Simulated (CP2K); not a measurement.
# DFTB3-DIAG-D3(BJ) run of C3H4N (SMILES C=CC=[N])

Aim: the energy difference between two shapes of C3H4N at DFTB3-DIAG-D3(BJ), from 2 runs. Input form: an ASE script.

The results are computed with CP2K 2026.2.

5 further runs of the same task are left out: 3 that didn't finish, 2 set aside as unsound or not needed.

### Step 1. The structure to begin with

The species is C3H4N (8 atoms), meant as a doublet with charge 0. SMILES: `C=CC=[N]`. The shape is that of a GFN2-xTB optimisation.

Bond lengths: C1–C2 1.324 Å, C2–C3 1.470 Å, C3–N4 1.225 Å, C1–H5 1.078 Å, C1–H6 1.077 Å, C2–H7 1.080 Å, C3–H8 1.101 Å. Angles: C1–C2–C3 122.8°, C2–C3–N4 127.3°, C1–C2–H7 122.2°, C3–C2–H7 115.0°, C2–C1–H5 122.3°, C2–C1–H6 121.4°, C2–C3–H8 112.4°, N4–C3–H8 120.2°, H5–C1–H6 116.3°.

### Step 2. Energy and gradient at DFTB3-DIAG-D3(BJ)

cp2k_ase.py reads:

```python
import numpy as np
from ase import Atoms
from ase.calculators.cp2k import CP2K

atoms = Atoms(['C', 'C', 'C', 'N', 'H', 'H', 'H', 'H'],
              positions=[(-0.015190, 1.073330, -0.591220),
                         (0.503240, 0.052760, 0.074550),
                         (-0.300730, -1.089070, 0.534720),
                         (0.090080, -2.070970, 1.154610),
                         (-1.063580, 1.127890, -0.837970),
                         (0.596320, 1.897070, -0.919510),
                         (1.553720, -0.000680, 0.319330),
                         (-1.363860, -0.990330, 0.265490)])
atoms.set_cell([10.9, 12.0, 10.1])
atoms.center()
template = """
&FORCE_EVAL
    METHOD QS
    &DFT
        CHARGE 0
        MULTIPLICITY 2
        UKS T
        ! Quickstep
        &QS
            METHOD DFTB
            EPS_DEFAULT 1.0E-10
            &DFTB
                SELF_CONSISTENT T
                DIAGONAL_DFTB3 T
                HB_SR_GAMMA T
                DISPERSION T
                &PARAMETER
                    PARAM_FILE_PATH DFTB/scc
                    PARAM_FILE_NAME scc_parameter
                    UFF_FORCE_FIELD uff_table
                    DISPERSION_TYPE D3(BJ)
                    DISPERSION_PARAMETER_FILE dftd3.dat
                    D3BJ_SCALING 1.0 0.5719 0.5883 3.6017
                &END PARAMETER
            &END DFTB
        &END QS
        ! cluster boundary conditions
        &POISSON
            PERIODIC NONE
            POISSON_SOLVER ANALYTIC
        &END POISSON
        &SCF
            SCF_GUESS ATOMIC
            EPS_SCF 1.0E-07
            MAX_SCF 50
            &OT ON
                MINIMIZER CG
                PRECONDITIONER FULL_ALL
            &END OT
            &OUTER_SCF
                EPS_SCF 1.0E-07
                MAX_SCF 10
            &END OUTER_SCF
        &END SCF
        ! extra output
        &PRINT
            &MOMENTS
                PERIODIC F
                REFERENCE COM
                MAX_MOMENT 1
            &END MOMENTS
            &MO_CUBES
                NLUMO 1
                NHOMO -1
                WRITE_CUBE F
            &END MO_CUBES
            &HIRSHFELD OFF
            &END HIRSHFELD
        &END PRINT
    &END DFT
    &SUBSYS
        &KIND C
            DFTB3_PARAM -0.1492
        &END KIND
        &KIND N
            DFTB3_PARAM -0.1535
        &END KIND
        &KIND H
            DFTB3_PARAM -0.1857
        &END KIND
    &END SUBSYS
&END FORCE_EVAL
"""
calc = CP2K(command="cp2k.psmp -s", label="mol", inp=template, basis_set=None, basis_set_file=None, potential_file=None, pseudo_potential=None, xc=None, cutoff=None, max_scf=None, charge=None, uks=False,
            force_eval_method=None, print_level="LOW", poisson_solver=None, stress_tensor=False)
atoms.calc = calc
e = atoms.get_potential_energy()
f = atoms.get_forces()
print(f"energy = {e:.6f} eV")
print("forces (eV/angstrom):")
for s, v in zip(atoms.get_chemical_symbols(), f):
    print(f"{s:2s} {v[0]:10.5f} {v[1]:10.5f} {v[2]:10.5f}")
```

Run with:

```bash
$ OMP_NUM_THREADS=1 python cp2k_ase.py
```

The log of the run:

```text
energy = -242.583268 eV
forces (eV/angstrom):
C    -0.17094    0.38190   -0.25331
C     0.26589   -0.40981    0.27267
C    -0.04483    0.48972   -0.26080
N     0.62949   -0.99554    0.66954
H    -0.49146   -0.04715   -0.07272
H     0.32987    0.36446   -0.12719
H     0.64235    0.09342    0.08115
H    -1.16035    0.12300   -0.30935
```

mol.out (excerpt; [...] marks lines left out):

```text
CP2K| version string:                                       CP2K version 2026.2
[...]
 GLOBAL| Method name                                                        CP2K
[...]
 GLOBAL| Run type                                                   ENERGY_FORCE
[...]
 *** WARNING in qs_kind_types.F:2297 :: Information provided in the input ***
 *** file regarding BASIS for KIND <C> will be ignored!                   ***
 *** WARNING in qs_kind_types.F:2297 :: Information provided in the input ***
 *** file regarding BASIS for KIND <N> will be ignored!                   ***
 *** WARNING in qs_kind_types.F:2297 :: Information provided in the input ***
 *** file regarding BASIS for KIND <H> will be ignored!                   ***
[...]
                             - Atoms:                                          8
[...]
                             - Spherical basis functions:                     20
[...]
 Number of electrons:                                                         11
[...]
     1 OT CG       0.15E+00    0.0     0.23078853        -5.8080275568 -5.81E+00
[...]
    39 OT CG       0.23E+00    0.0     0.00000007        -8.9147714453 -5.67E-13
  *** SCF run converged in    39 steps ***
[...]
 TB_DIPOLE| Moment [Debye]         -0.45400977       1.89161931      -1.13227401
 TB_DIPOLE| Derivative [a.u.]       0.00000000       0.00000000       0.00000000
 *** WARNING in qs_scf_post_tb.F:608 :: Printing of MO cube files not ***
 *** implemented for TB methods.                                      ***
 ENERGY| Total FORCE_EVAL ( QS ) energy [hartree]             -8.914771445325508
[...]
```

Wall time 2 s (1 thread of Intel Xeon 6975P-C (Granite Rapids), shared host); peak memory 0.19 GiB.

### Step 3. The distorted shape, same level

run.py reads:

```python
import numpy as np
from ase import Atoms
from ase.calculators.cp2k import CP2K

atoms = Atoms(['C', 'C', 'C', 'N', 'H', 'H', 'H', 'H'],
              positions=[(-0.085683, 1.097322, -0.621499),
                         (0.565040, 0.076156, 0.027822),
                         (-0.264520, -1.052990, 0.565108),
                         (0.084802, -2.057350, 1.196203),
                         (-1.127579, 1.081198, -0.843381),
                         (0.635524, 1.839069, -0.977222),
                         (1.616921, 0.060076, 0.321432),
                         (-1.369117, -0.959595, 0.166480)])
atoms.set_cell([11.0, 11.9, 10.2])
atoms.center()
cp2k_input = """
&FORCE_EVAL
    METHOD Quickstep
    &DFT
        MULTIPLICITY 2
        UNRESTRICTED_KOHN_SHAM T
        &QS
            METHOD DFTB
            EPS_DEFAULT 1.0E-10
            &DFTB
                SELF_CONSISTENT T
                DIAGONAL_DFTB3 T
                HB_SR_GAMMA T
                DISPERSION T
                &PARAMETER
                    PARAM_FILE_PATH DFTB/scc
                    PARAM_FILE_NAME scc_parameter
                    UFF_FORCE_FIELD uff_table
                    DISPERSION_TYPE D3(BJ)
                    DISPERSION_PARAMETER_FILE dftd3.dat
                    D3BJ_SCALING 1.0 0.5719 0.5883 3.6017
                &END PARAMETER
            &END DFTB
        &END QS
        &POISSON
            PERIODIC NONE
            POISSON_SOLVER ANALYTIC
        &END POISSON
        &SCF
            SCF_GUESS ATOMIC
            EPS_SCF 1.0E-07
            MAX_SCF 50
            &OT
                MINIMIZER CG
                PRECONDITIONER FULL_ALL
            &END OT
            &OUTER_SCF
                EPS_SCF 1.0E-07
                MAX_SCF 10
            &END OUTER_SCF
        &END SCF
        ! extra output
        &PRINT
            &MOMENTS
                PERIODIC F
                REFERENCE COM
                MAX_MOMENT 1
            &END MOMENTS
            &MO_CUBES
                NLUMO 1
                NHOMO -1
                WRITE_CUBE F
            &END MO_CUBES
            &HIRSHFELD OFF
            &END HIRSHFELD
        &END PRINT
    &END DFT
    &SUBSYS
        &KIND C
            DFTB3_PARAM -0.1492
        &END KIND
        &KIND N
            DFTB3_PARAM -0.1535
        &END KIND
        &KIND H
            DFTB3_PARAM -0.1857
        &END KIND
    &END SUBSYS
&END FORCE_EVAL
"""
cp2k = CP2K(command="cp2k.psmp -s", label="run", inp=cp2k_input, basis_set=None, basis_set_file=None, potential_file=None, pseudo_potential=None, xc=None, cutoff=None, max_scf=None, charge=None, uks=False,
            force_eval_method=None, print_level="LOW", poisson_solver=None, stress_tensor=False)
atoms.calc = cp2k
e = atoms.get_potential_energy()
f = atoms.get_forces()
print(f"energy = {e:.6f} eV")
print("forces (eV/angstrom):")
for s, v in zip(atoms.get_chemical_symbols(), f):
    print(f"{s:2s} {v[0]:10.5f} {v[1]:10.5f} {v[2]:10.5f}")
```

Run with:

```bash
$ OMP_NUM_THREADS=1 python run.py
```

The log of the run:

```text
energy = -242.400976 eV
forces (eV/angstrom):
C     3.56302   -1.75652    1.19563
C    -2.54061    0.62954   -0.04477
C    -0.31002   -0.11434   -0.76218
N    -0.00592    0.54585   -0.11871
H    -0.81598    0.06651   -0.20081
H    -0.67176    0.51192   -0.25867
H     0.19461    0.23883   -0.27759
H     0.58666   -0.12180    0.46710
```

run.out (excerpt; [...] marks lines left out):

```text
CP2K| version string:                                       CP2K version 2026.2
[...]
 GLOBAL| Method name                                                        CP2K
[...]
 GLOBAL| Run type                                                   ENERGY_FORCE
[...]
 *** WARNING in qs_kind_types.F:2297 :: Information provided in the input ***
 *** file regarding BASIS for KIND <C> will be ignored!                   ***
 *** WARNING in qs_kind_types.F:2297 :: Information provided in the input ***
 *** file regarding BASIS for KIND <N> will be ignored!                   ***
 *** WARNING in qs_kind_types.F:2297 :: Information provided in the input ***
 *** file regarding BASIS for KIND <H> will be ignored!                   ***
[...]
                             - Atoms:                                          8
[...]
                             - Spherical basis functions:                     20
[...]
 Number of electrons:                                                         11
[...]
     1 OT CG       0.15E+00    0.0     0.23144322        -5.7088107675 -5.71E+00
[...]
    38 OT CG       0.31E+00    0.0     0.00000007        -8.9080723511 -7.62E-13
  *** SCF run converged in    38 steps ***
[...]
 TB_DIPOLE| Moment [Debye]         -0.29955086       1.94657735      -1.24334000
 TB_DIPOLE| Derivative [a.u.]       0.00000000       0.00000000       0.00000000
 *** WARNING in qs_scf_post_tb.F:608 :: Printing of MO cube files not ***
 *** implemented for TB methods.                                      ***
 ENERGY| Total FORCE_EVAL ( QS ) energy [hartree]             -8.908072351147839
[...]
```

Wall time 2 s (1 thread of Intel Xeon 6975P-C (Granite Rapids), shared host); peak memory 0.19 GiB.

### Step 4. Results

Level: DFTB3-DIAG-D3(BJ).

```
                                                  quantity          value
                                 first shape: total energy    -8.91477 Eh
    first shape: dipole moment (from atomic charges alone)         2.25 D
                            first shape: dispersion energy  -14.50 kJ/mol
                             distorted shape: total energy    -8.90807 Eh
distorted shape: dipole moment (from atomic charges alone)         2.33 D
                        distorted shape: dispersion energy  -14.45 kJ/mol
                    energy change with the atoms displaced       0.182 eV
```

**Reading.** With the atoms displaced the energy rises by 0.18 eV (17.6 kJ/mol). The first shape isn't relaxed at this level, so the change isn't measured from a minimum. The dipole (first shape) comes from point charges on the atoms alone, without atomic dipoles, so it is partial. The dipole (distorted shape) comes from point charges on the atoms alone, without atomic dipoles, so it is partial.
